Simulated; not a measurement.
Results of LDA (plane waves, PAW) for pyrite SiP₂.

Numerical settings: plane-wave cutoff 520 eV, 10×10×10 k mesh, Fermi–Dirac smearing 0.05 eV, scalar-relativistic PAW data made under PBE.

Computed at the level's own relaxed cell.

Task: Predict the lattice constant a and bulk modulus.

Result: 
- lattice constant a: 5.663 Å
- bulk modulus: 123 GPa

The run finds no gap.

Note: the bulk modulus is −V dP/dV from two relaxed cells at ±2 % in volume.

Computed values are for the static lattice.
